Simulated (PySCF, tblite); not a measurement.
# C2H6ClNS, a cluster of ions as drawn: infrared bands, NMR shifts, interaction energy and core binding energies, part 2 of 4

tblite 0.8.0 and PySCF 2.14.0. Atoms count from 0, parts from 1.

## (5) Counterpoise and decomposition: PBE0-D3(BJ)/def2-TZVP

What the job is given:

```
{"job": {"kind": "inter", "xc": "PBE0", "basis": "def2-TZVP", "disp": "d3bj", "pairs": false}, "charge": 0, "multiplicity": 1, "parts": [{"atoms": "0-5", "charge": -1, "multiplicity": 1}, {"atoms": "6-10", "charge": 1, "multiplicity": 1}]}
C     -0.667283    -0.367157     0.152583
C      0.253703     0.416810    -0.388779
S      1.600290    -0.206481    -1.329931
Cl     0.165325     2.137793    -0.197762
H     -1.488250     0.028054     0.722389
H     -0.604669    -1.432907     0.028967
N      2.922734     2.563379    -1.916612
H      2.431817     3.001791    -2.685804
H      2.197817     0.998283    -1.587866
H      3.905419     2.505537    -2.151510
H      2.819746     3.149300    -1.097365
```

Level: PBE0-D3(BJ)/def2-TZVP interaction energy, counterpoise and uncorrected, gas phase.

What it wrote:

```text
part 1, own basis, geometry of the cluster
coarse grid: 6664 points
cycle   1  E = -935.4344096707  dE =  3.789e-01  |g| = 4.511e-01  |ddm| = 2.076e+00
cycle   2  E = -935.4297906336  dE =  4.619e-03  |g| = 5.161e-01  |ddm| = 1.561e+00
cycle   3  E = -935.4995210844  dE = -6.973e-02  |g| = 9.944e-02  |ddm| = 7.248e-01
cycle   4  E = -935.5016180176  dE = -2.097e-03  |g| = 4.626e-02  |ddm| = 1.430e-01
cycle   5  E = -935.5021272790  dE = -5.093e-04  |g| = 1.256e-02  |ddm| = 4.425e-02
cycle   6  E = -935.5021645833  dE = -3.730e-05  |g| = 1.946e-03  |ddm| = 1.224e-02
cycle   7  E = -935.5021653988  dE = -8.155e-07  |g| = 5.250e-04  |ddm| = 2.688e-03
final grid: 56656 points
cycle   8  E = -935.5004529189  dE = -1.558e-05  |g| = 8.499e-03  |ddm| = 2.950e-02
cycle   9  E = -935.5004249098  dE =  2.801e-05  |g| = 1.265e-02  |ddm| = 1.761e-02
cycle  10  E = -935.5004682653  dE = -4.336e-05  |g| = 1.484e-03  |ddm| = 1.251e-02
cycle  11  E = -935.5004688402  dE = -5.748e-07  |g| = 3.069e-04  |ddm| = 1.321e-03
cycle  12  E = -935.5004688642  dE = -2.402e-08  |g| = 1.063e-04  |ddm| = 4.062e-04
cycle  13  E = -935.5004688669  dE = -2.713e-09  |g| = 3.167e-05  |ddm| = 1.128e-04
cycle  14  E = -935.5004688672  dE = -2.765e-10  |g| = 8.111e-06  |ddm| = 4.859e-05
converged SCF energy = -935.5004688672

part 2, own basis, geometry of the cluster
coarse grid: 3544 points
cycle   1  E = -56.7226694692  dE =  1.392e-01  |g| = 1.524e-01  |ddm| = 1.147e+00
cycle   2  E = -56.7241254567  dE = -1.456e-03  |g| = 1.948e-01  |ddm| = 2.729e-01
cycle   3  E = -56.7342489437  dE = -1.012e-02  |g| = 5.170e-02  |ddm| = 1.235e-01
cycle   4  E = -56.7347622303  dE = -5.133e-04  |g| = 8.217e-03  |ddm| = 2.088e-02
cycle   5  E = -56.7347931001  dE = -3.087e-05  |g| = 7.644e-04  |ddm| = 7.238e-03
cycle   6  E = -56.7347932014  dE = -1.014e-07  |g| = 2.530e-04  |ddm| = 3.519e-04
final grid: 32480 points
cycle   7  E = -56.7288503298  dE = -1.087e-05  |g| = 6.605e-03  |ddm| = 9.312e-03
cycle   8  E = -56.7288304648  dE =  1.986e-05  |g| = 1.129e-02  |ddm| = 7.754e-03
cycle   9  E = -56.7288595011  dE = -2.904e-05  |g| = 3.170e-04  |ddm| = 5.294e-03
cycle  10  E = -56.7288595373  dE = -3.618e-08  |g| = 6.959e-05  |ddm| = 2.758e-04
cycle  11  E = -56.7288595389  dE = -1.655e-09  |g| = 7.640e-06  |ddm| = 4.674e-05
cycle  12  E = -56.7288595389  dE = -1.154e-11  |g| = 3.206e-07  |ddm| = 3.570e-06
converged SCF energy = -56.7288595389

part 1, own basis, relaxed alone
coarse grid: 6664 points
cycle   1  E = -935.4492548348  dE =  3.560e-01  |g| = 4.266e-01  |ddm| = 2.067e+00
cycle   2  E = -935.4581608313  dE = -8.906e-03  |g| = 4.443e-01  |ddm| = 1.426e+00
cycle   3  E = -935.5065960813  dE = -4.844e-02  |g| = 8.208e-02  |ddm| = 5.689e-01
cycle   4  E = -935.5079110333  dE = -1.315e-03  |g| = 4.348e-02  |ddm| = 1.247e-01
cycle   5  E = -935.5083553361  dE = -4.443e-04  |g| = 1.036e-02  |ddm| = 4.184e-02
cycle   6  E = -935.5083816565  dE = -2.632e-05  |g| = 2.273e-03  |ddm| = 1.059e-02
cycle   7  E = -935.5083828531  dE = -1.197e-06  |g| = 3.596e-04  |ddm| = 2.533e-03
final grid: 56656 points
cycle   8  E = -935.5065733237  dE = -1.756e-05  |g| = 8.080e-03  |ddm| = 3.330e-02
cycle   9  E = -935.5065482685  dE =  2.506e-05  |g| = 1.198e-02  |ddm| = 1.630e-02
cycle  10  E = -935.5065863317  dE = -3.806e-05  |g| = 1.556e-03  |ddm| = 1.188e-02
cycle  11  E = -935.5065869945  dE = -6.628e-07  |g| = 2.828e-04  |ddm| = 1.476e-03
cycle  12  E = -935.5065870158  dE = -2.131e-08  |g| = 9.112e-05  |ddm| = 4.066e-04
cycle  13  E = -935.5065870178  dE = -2.057e-09  |g| = 3.427e-05  |ddm| = 1.110e-04
cycle  14  E = -935.5065870181  dE = -2.988e-10  |g| = 9.559e-06  |ddm| = 4.220e-05
converged SCF energy = -935.5065870181

part 2, own basis, relaxed alone
coarse grid: 3544 points
cycle   1  E = -56.8557188274  dE =  2.205e-01  |g| = 1.264e-01  |ddm| = 1.153e+00
cycle   2  E = -56.8611630439  dE = -5.444e-03  |g| = 3.133e-02  |ddm| = 1.504e-01
cycle   3  E = -56.8611500698  dE =  1.297e-05  |g| = 3.425e-02  |ddm| = 2.932e-02
cycle   4  E = -56.8613679039  dE = -2.178e-04  |g| = 5.732e-04  |ddm| = 1.286e-02
cycle   5  E = -56.8613679695  dE = -6.559e-08  |g| = 3.812e-05  |ddm| = 4.110e-04
final grid: 32480 points
cycle   6  E = -56.8538091067  dE = -2.146e-05  |g| = 6.604e-03  |ddm| = 1.182e-02
cycle   7  E = -56.8538058688  dE =  3.238e-06  |g| = 7.865e-03  |ddm| = 5.482e-03
cycle   8  E = -56.8538173776  dE = -1.151e-05  |g| = 3.746e-05  |ddm| = 3.022e-03
cycle   9  E = -56.8538173778  dE = -2.442e-10  |g| = 3.298e-06  |ddm| = 2.331e-05
converged SCF energy = -56.8538173778

cluster
final grid: 89136 points
cycle   1  E = -992.4876376016  dE = -1.875e-01  |g| = 5.006e-01  |ddm| = 1.787e+00
cycle   2  E = -992.4478782467  dE =  3.976e-02  |g| = 6.384e-01  |ddm| = 1.187e+00
cycle   3  E = -992.5658110045  dE = -1.179e-01  |g| = 1.097e-01  |ddm| = 6.218e-01
cycle   4  E = -992.5685568158  dE = -2.746e-03  |g| = 3.387e-02  |ddm| = 1.014e-01
cycle   5  E = -992.5687846596  dE = -2.278e-04  |g| = 1.739e-02  |ddm| = 3.195e-02
cycle   6  E = -992.5688558832  dE = -7.122e-05  |g| = 2.841e-03  |ddm| = 1.242e-02
cycle   7  E = -992.5688579266  dE = -2.043e-06  |g| = 6.889e-04  |ddm| = 2.955e-03
cycle   8  E = -992.5688580288  dE = -1.021e-07  |g| = 2.380e-04  |ddm| = 7.485e-04
cycle   9  E = -992.5688580421  dE = -1.336e-08  |g| = 6.512e-05  |ddm| = 2.347e-04
cycle  10  E = -992.5688580430  dE = -8.699e-10  |g| = 1.646e-05  |ddm| = 5.630e-05
converged SCF energy = -992.5688580430

part 1 in the basis of the cluster
final grid: 89136 points
cycle   1  E = -935.5017735344  dE = -1.306e-03  |g| = 6.151e-03  |ddm| = 4.065e-01
cycle   2  E = -935.5018022978  dE = -2.876e-05  |g| = 4.458e-03  |ddm| = 3.627e-02
cycle   3  E = -935.5018078018  dE = -5.504e-06  |g| = 1.759e-03  |ddm| = 8.102e-03
cycle   4  E = -935.5018086476  dE = -8.458e-07  |g| = 8.774e-04  |ddm| = 3.426e-03
cycle   5  E = -935.5018088285  dE = -1.810e-07  |g| = 1.954e-04  |ddm| = 8.979e-04
cycle   6  E = -935.5018088378  dE = -9.275e-09  |g| = 4.127e-05  |ddm| = 2.279e-04
cycle   7  E = -935.5018088382  dE = -4.411e-10  |g| = 2.109e-05  |ddm| = 8.206e-05
converged SCF energy = -935.5018088382

part 2 in the basis of the cluster
final grid: 89136 points
cycle   1  E = -56.7289724988  dE = -1.274e-04  |g| = 1.122e-03  |ddm| = 9.687e-02
cycle   2  E = -56.7289728998  dE = -4.010e-07  |g| = 1.866e-04  |ddm| = 4.819e-03
cycle   3  E = -56.7289729054  dE = -5.649e-09  |g| = 1.409e-04  |ddm| = 5.372e-04
cycle   4  E = -56.7289729098  dE = -4.397e-09  |g| = 9.035e-05  |ddm| = 1.193e-04
cycle   5  E = -56.7289729116  dE = -1.791e-09  |g| = 1.389e-06  |ddm| = 4.107e-05
cycle   6  E = -56.7289729116  dE = -5.116e-13  |g| = 1.916e-07  |ddm| = 2.936e-06
converged SCF energy = -56.7289729116

Interaction energy (kcal/mol)
  counterpoise     -213.747
  uncorrected      -214.668
  dispersion part    -1.601
  deformation        82.158
  binding          -131.589

Decomposition of the uncorrected value (kcal/mol)
  electrostatic    -132.611
  Pauli              88.158
  orbital          -168.615
  dispersion         -1.601

Charge of each part in the cluster: -0.564 0.564
```

It took 2.2 min on 1 thread of Intel Xeon at 2.50GHz, shared host; peak memory 0.63 GiB.

Contacts at this geometry (a selection, picked against the atoms' radii; other short pairs can be missing):

```
  atoms  distance (Å)  kind (by distance and angle)  angle (°)
S2···H8          1.37              bonding distance          –
```

The decomposition goes in steps from the parts' own densities: electrostatics between them unchanged, then the rise on making their orbitals orthogonal (called Pauli here; it holds the exchange-correlation between the parts too, so it can be small or negative at long range), then orbital relaxation, then the dispersion term. Charges of the parts share the cluster's density out in proportion to the parts' own densities.

The SCF energies in the log hold no dispersion term; the tabulated energies do.

The parts:

```
part       SMILES  deformation (kcal/mol)  HOMO alone (eV)  charge in the cluster (e)
   1  C=C([S-])Cl                    3.84            -0.49                     -0.564
   2       [NH4+]                   78.32           -22.71                      0.564
```

0.95 electrons are displaced on forming the cluster; the change lies nearest to H8 22 %; S2 20 %; N6 13 %; H7, H9, H10 about 6 % each.

At this geometry H8 has moved to S2 of another part (1.37 Å), so this energy is mostly that of cutting a chemical bond between strained fragments, not an intermolecular interaction.

## (6) Core-electron binding energies: SCAN, X2C

Same as in step 5 but for these lines:

```diff
@@ -1,2 +1,2 @@
-{"job": {"kind": "inter", "xc": "PBE0", "basis": "def2-TZVP", "disp": "d3bj", "pairs": false}, "charge": 0, "multiplicity": 1, "parts": [{"atoms": "0-5", "charge": -1, "multiplicity": 1}, {"atoms": "6-10", "charge": 1, "multiplicity": 1}]}
+{"job": {"kind": "xps", "holes": 2}, "charge": 0, "multiplicity": 1, "parts": [{"atoms": "0-5", "charge": -1, "multiplicity": 1}, {"atoms": "6-10", "charge": 1, "multiplicity": 1}]}
 C     -0.667283    -0.367157     0.152583
```

Level: delta-SCF UKS SCAN, pcX-2 on the ionised atom, pcseg-1 elsewhere, spin-free X2C.

What it wrote:

```text
ground state, core basis on atom 1 (C), 139 functions
  cycle   1  E = -995.12132894  |g| = 5.15e-01
  cycle   2  E = -995.03666078  |g| = 7.51e-01
  cycle   3  E = -995.17547936  |g| = 1.79e-01
  cycle   4  E = -995.18472992  |g| = 4.63e-02
  cycle   5  E = -995.18517681  |g| = 1.83e-02
  cycle   6  E = -995.18525476  |g| = 4.06e-03
  cycle   7  E = -995.18525827  |g| = 2.20e-03
  cycle   8  E = -995.18526177  |g| = 6.72e-04
  cycle   9  E = -995.18525997  |g| = 2.27e-04
  E(ground) = -995.20970701 Eh
hole in C 1s of atom 1
  cycle   1  E = -983.85716370  |g| = 1.52e+00
  cycle   2  E = -980.49657237  |g| = 2.74e+00
  cycle   3  E = -984.12126074  |g| = 7.66e-01
  cycle   4  E = -984.39853920  |g| = 3.25e-01
  cycle   5  E = -984.44028391  |g| = 1.39e-01
  cycle   6  E = -984.44851910  |g| = 3.53e-02
  cycle   7  E = -984.44889966  |g| = 3.15e-02
  cycle   8  E = -984.44967239  |g| = 1.09e-02
  cycle   9  E = -984.44986856  |g| = 7.80e-03
  cycle  10  E = -984.45000005  |g| = 4.84e-03
  cycle  11  E = -984.45006361  |g| = 1.81e-03
  cycle  12  E = -984.45006561  |g| = 8.04e-04
  cycle  13  E = -984.45006707  |g| = 3.03e-04
  E(ion) = -984.47241259 Eh   <S^2> = 0.8834   hole on atom = 1.000   binding energy = 292.177 eV
ground state, core basis on atom 2 (S), 150 functions
  cycle   1  E = -995.32815635  |g| = 4.05e-01
  cycle   2  E = -995.32801190  |g| = 4.38e-02
  cycle   3  E = -995.32679243  |g| = 7.97e-02
  cycle   4  E = -995.32842034  |g| = 1.09e-02
  cycle   5  E = -995.32844468  |g| = 6.60e-03
  cycle   6  E = -995.32845478  |g| = 9.42e-04
  cycle   7  E = -995.32845648  |g| = 1.93e-04
  E(ground) = -995.33863514 Eh
hole in S 2p of atom 2
  cycle   1  E = -988.65686478  |g| = 1.52e+00
  cycle   2  E = -987.89450782  |g| = 1.67e+00
  cycle   3  E = -988.84284359  |g| = 6.72e-01
  cycle   4  E = -989.07454109  |g| = 2.39e-01
  cycle   5  E = -989.08533278  |g| = 1.79e-01
  cycle   6  E = -989.10167669  |g| = 4.83e-02
  cycle   7  E = -989.10281090  |g| = 1.44e-02
  cycle   8  E = -989.10291048  |g| = 4.31e-03
  cycle   9  E = -989.10292074  |g| = 1.19e-03
  cycle  10  E = -989.10292267  |g| = 9.31e-04
  cycle  11  E = -989.10292331  |g| = 4.50e-04
  E(ion) = -989.11793782 Eh   <S^2> = 0.7541   hole on atom = 1.001   binding energy = 169.274 eV
  2p3/2 = 168.692 eV   2p1/2 = 169.938 eV

== part 1 alone, relaxed ==
ground state, core basis on atom 1 (C), 105 functions
  cycle   1  E = -938.02362102  |g| = 4.83e-01
  cycle   2  E = -938.00171313  |g| = 5.64e-01
  cycle   3  E = -938.09733036  |g| = 1.09e-01
  cycle   4  E = -938.10073675  |g| = 3.82e-02
  cycle   5  E = -938.10099640  |g| = 2.41e-02
  cycle   6  E = -938.10116018  |g| = 2.28e-03
  cycle   7  E = -938.10116048  |g| = 2.16e-03
  cycle   8  E = -938.10116008  |g| = 6.63e-04
  cycle   9  E = -938.10116184  |g| = 4.69e-05
  E(ground) = -938.12239437 Eh
hole in C 1s of atom 1
  cycle   1  E = -926.96010258  |g| = 1.52e+00
  cycle   2  E = -924.35065736  |g| = 2.64e+00
  cycle   3  E = -927.16884630  |g| = 7.15e-01
  cycle   4  E = -926.65220697  |g| = 1.07e+00
  cycle   5  E = -927.53469467  |g| = 1.59e-01
  cycle   6  E = -927.53623085  |g| = 1.64e-01
  cycle   7  E = -927.55416462  |g| = 2.66e-02
  cycle   8  E = -927.55488683  |g| = 1.53e-02
  cycle   9  E = -927.55527004  |g| = 9.32e-03
  cycle  10  E = -927.55569960  |g| = 5.78e-03
  cycle  11  E = -927.55579130  |g| = 2.56e-03
  cycle  12  E = -927.55581290  |g| = 1.20e-03
  cycle  13  E = -927.55581525  |g| = 3.77e-04
  E(ion) = -927.57513997 Eh   <S^2> = 0.9042   hole on atom = 1.000   binding energy = 287.005 eV
ground state, core basis on atom 2 (S), 116 functions
  cycle   1  E = -938.24226825  |g| = 4.06e-01
  cycle   2  E = -938.24145315  |g| = 6.43e-02
  cycle   3  E = -938.23668450  |g| = 1.41e-01
  cycle   4  E = -938.24267257  |g| = 8.70e-03
  cycle   5  E = -938.24266972  |g| = 7.61e-03
  cycle   6  E = -938.24268767  |g| = 8.46e-04
  cycle   7  E = -938.24268890  |g| = 2.33e-04
  E(ground) = -938.24959871 Eh
hole in S 2p of atom 2
  cycle   1  E = -931.80475323  |g| = 1.52e+00
  cycle   2  E = -931.61099889  |g| = 1.33e+00
  cycle   3  E = -932.09470767  |g| = 5.13e-01
  cycle   4  E = -932.22867426  |g| = 2.24e-01
  cycle   5  E = -932.25134620  |g| = 9.98e-02
  cycle   6  E = -932.25658575  |g| = 2.70e-02
  cycle   7  E = -932.25689280  |g| = 1.11e-02
  cycle   8  E = -932.25695171  |g| = 3.98e-03
  cycle   9  E = -932.25696116  |g| = 8.77e-04
  cycle  10  E = -932.25696236  |g| = 3.48e-04
  E(ion) = -932.26970672 Eh   <S^2> = 0.7532   hole on atom = 1.001   binding energy = 162.721 eV
  2p3/2 = 162.149 eV   2p1/2 = 163.389 eV
```

Run time: 2.6 min. Hardware: 1 thread of Intel Xeon at 2.50GHz, shared host; peak memory 0.69 GiB.

The holes in one table. −ε is the ground-state orbital energy:

```
     hole  stands for  ΔSCF (eV; 2p as the shell's mean)  −ε (eV)   ⟨S²⟩
C1s on C1          C1                  292.18 (doubtful)    275.9  0.883
S2p on S2          S2                             169.11    157.7  0.754
```

Doubtful: the ion did not converge, its hole moved, or its ⟨S²⟩ is well above 0.75.

With the spin-orbit splitting: S2 2p3/2 168.69, 2p1/2 169.94 eV. The table gives each 2p level as the mean over the whole 2p shell (two parts 2p3/2, one part 2p1/2), which differs a little from the single hole in the log.

(Part 2 of 4 ends here.)
